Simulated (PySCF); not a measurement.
Theoretical values (PySCF 2.14.0 with density-fitted response routines): structure optimised with GFN2-xTB, shielding tensors at PBE0/pcSseg-1 (GIAO). Non-relativistic Hamiltonian, one conformer, in vacuum, equivalent nuclei averaged.

Chemical shifts δ = σref − σ; $^{1}$H, $^{13}$C vs TMS, all at this level. Shifts are as computed. Against solution values, carbons near 30 ppm lie about +3 ppm off and those near 130 ppm about +5 ppm. Of 1211 compounds with measured shifts, 218 miss one by over three times the rms of a fit or turn the order of signals round; such compounds aren't used in these exercises.

(1) Order these molecules by the shift of their most deshielded carbon, lowest δ first.
A. [SiH3]C[SiH2]O[SiH2]O[SiH3]
B. C#C[Si@@H](O[SiH3])[SiH2]C#CC
C. FC(F)F
D. O=CC([SiH3])([SiH3])[SiH2]C(F)(F)F

(2) Order these molecules by the shift of their most shielded carbon, lowest δ first.
A. O=CC([SiH3])([SiH3])[SiH2]C(F)(F)F
B. C#C[Si@@H](O[SiH3])[SiH2]C#CC
C. FC(F)F
D. [SiH3]C[SiH2]O[SiH2]O[SiH3]

(3) How many $^{13}$C and $^{1}$H signals does each give (equivalence by symmetry and fast rotation, but not about amide C–N or C=N bonds)? `C#C[Si@@H](O[SiH3])[SiH2]C#CC`, `O=CC([SiH3])([SiH3])[SiH2]C(F)(F)F`, `FC(F)F`, `[SiH3]C[SiH2]O[SiH2]O[SiH3]`

Answers

(1) A (-5.8 ppm, sp3 CH2 bonded to 2 Si), B (117.5 ppm, alkyne carbon), C (124.4 ppm, CF3 carbon), D (209.9 ppm, aldehyde carbonyl carbon).

(2) D (-5.8 ppm, sp3 CH2 bonded to 2 Si), B (6.4 ppm, propargylic methyl carbon), A (29.9 ppm, fully substituted sp3 carbon bonded to 3 Si, α to a carbonyl), C (124.4 ppm, CF3 carbon).

(3) C#C[Si@@H](O[SiH3])[SiH2]C#CC: 5 C, 6 H; O=CC([SiH3])([SiH3])[SiH2]C(F)(F)F: 3 C, 3 H; FC(F)F: 1 C, 1 H; [SiH3]C[SiH2]O[SiH2]O[SiH3]: 1 C, 5 H.

Run times: 4 timed runs behind this (PBE0/pcSseg-1 NMR shielding; inputs of 5 to 19 atoms) took 3.9 s to 2.1 min of wall time each, on one thread of Arm Neoverse N1 or Arm Neoverse V2 (where recorded). Some hosts were shared with other jobs, which can slow a run.
